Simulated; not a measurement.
Molecule: C₄H₃O (charge 0, doublet). It need not be the lowest isomer of its formula. 
Coordinates optimised at B3LYP-D3(BJ)/def2-TZVP:
SMILES: o1[c]ccc1
```xyz
8

O     -0.0158     0.0735     1.1871
C     -0.0013     1.1175     0.3682
C     -0.0084    -1.0430     0.3697
C      0.0153     0.7892    -0.9425
C      0.0103    -0.6539    -0.9272
H     -0.0184    -1.9916     0.8740
H      0.0289     1.4470    -1.7919
H      0.0198    -1.3023    -1.7876
```
Charge 0, spin multiplicity 2.

Property: atomisation energy (electronic, to ground-state atoms), in kcal/mol. Cores are frozen in the correlated levels unless marked. Open shells are spin-unrestricted. No spin-orbit coupling. No relativistic terms. The coupled-cluster limit lacks core correlation, which all-electron functionals hold. CBS(X,Y): correlation extrapolated as X^-3; Hartree-Fock from the larger set. [CCSD(T)-MP2]/basis is that difference in the basis named.

| level | program | atomisation energy (kcal/mol) |
|---|---|---|
| revPBE-D3(BJ)/def2-TZVPD | unnamed code + dftd3 | 879.7 |
| PBE0/def2-SVP | unnamed code | 895.8 |
| BHLYP-D3(BJ)/def2-TZVPD | unnamed code + dftd3 | 829.6 |
| CAM-B3LYP-D3(BJ)/def2-TZVPD | unnamed code + dftd3 | 870.7 |
| PBE-QIDH/def2-TZVPD | unnamed code | 869.0 |
| MP2/cc-pVDZ | unnamed code | 812.9 |
| SCS-MP2/cc-pVTZ | unnamed code | 840.7 |

Task: Estimate the value at RI-MP2/CBS(cc-pVTZ,cc-pVQZ)+[CCSD(T)-MP2]/cc-pVTZ as computed with an electronic-structure code.

Result: 863.2 kcal/mol, so SCS-MP2/cc-pVTZ differs from it by -22.5 kcal/mol.
